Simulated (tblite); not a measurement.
Compound: C4H4NO (doublet state).
SMILES with atom numbers: `[CH3:1][c:2]1[c:3][n:4][o:5][cH:6]1` (hydrogens: H7, H8, H9 on C1; H10 on C6)
Bond orders are those of one Lewis drawing.

Computed with GFN2-xTB (tblite), gas phase: L-BFGS steps from a force-field or distance-geometry start until the largest atomic force falls under 0.01 eV/Å.

Step 1: E = -474.3547 eV
```
atom  x, y, z in Å  |  force x, y, z in eV/Å
C1     -1.4584   -0.1260    0.0384    0.029  -0.075  -0.003
C2      0.0242   -0.2041   -0.0224   -0.343   0.222   0.069
C3      0.8726   -1.3351   -0.0798   -0.811   0.043  -0.075
N4      2.1031   -1.0461   -0.1168    0.808   0.229   0.091
O5      2.1824    0.3217   -0.0551    0.390   0.056  -0.084
C6      0.9369    0.8207   -0.0042   -0.001  -0.105   0.027
H7     -1.8219    0.6886   -0.5840    0.012   0.035   0.059
H8     -1.8998   -1.0539   -0.3116   -0.005  -0.059  -0.011
H9     -1.7822    0.0403    1.0662   -0.018   0.030  -0.039
H10     0.8519    1.8984    0.0469   -0.060  -0.377  -0.034
```

Step 2: E = -474.3658 eV
```
atom  x, y, z in Å  |  force x, y, z in eV/Å
C1     -1.4587   -0.1267    0.0384   -0.047  -0.032  -0.002
C2      0.0206   -0.2018   -0.0216   -0.142   0.130   0.047
C3      0.8646   -1.3336   -0.0808    0.050   0.209  -0.078
N4      2.1111   -1.0435   -0.1156   -0.034   0.053   0.092
O5      2.1866    0.3220   -0.0561    0.144   0.013  -0.061
C6      0.9374    0.8193   -0.0039    0.125  -0.109   0.015
H7     -1.8217    0.6889   -0.5832   -0.003   0.035   0.051
H8     -1.8998   -1.0546   -0.3118   -0.004  -0.057  -0.011
H9     -1.7824    0.0407    1.0656   -0.029   0.027  -0.025
H10     0.8512    1.8939    0.0465   -0.060  -0.269  -0.028
```

Task: Estimate the geometry and energy of step 3. (The exact step hangs on the optimiser's Hessian estimate; all steps are aligned on step 2, rigid shifts and turns removed.)

Result: E = -474.3697 eV, largest force 0.168 eV/Å
```
atom  x, y, z in Å  |  force x, y, z in eV/Å
C1     -1.4600   -0.1273    0.0383   -0.069  -0.003  -0.001
C2      0.0174   -0.1991   -0.0206    0.053   0.069   0.023
C3      0.8638   -1.3290   -0.0825    0.090   0.132  -0.052
N4      2.1121   -1.0418   -0.1136   -0.093  -0.010   0.057
O5      2.1901    0.3222   -0.0575    0.056   0.027  -0.032
C6      0.9399    0.8169   -0.0035    0.081  -0.079   0.006
H7     -1.8216    0.6894   -0.5819   -0.022   0.036   0.035
H8     -1.8998   -1.0558   -0.3120   -0.002  -0.049  -0.011
H9     -1.7829    0.0412    1.0650   -0.044   0.021  -0.004
H10     0.8499    1.8879    0.0459   -0.050  -0.144  -0.021
```

The energy changes by -0.0039 eV. The first-order estimate −F·Δx gives -0.0053 eV and the mean of the old and new forces, exact on a quadratic surface, -0.0039 eV. The step makes an angle of 14° with the force vector and moves no atom by more than 0.006 Å.

The cost below is that of the whole relaxation. Time: 0.15 s wall. Hardware: an Arm Neoverse V2 with one thread, shared host with 32 logical CPUs at a one-minute load of 12.
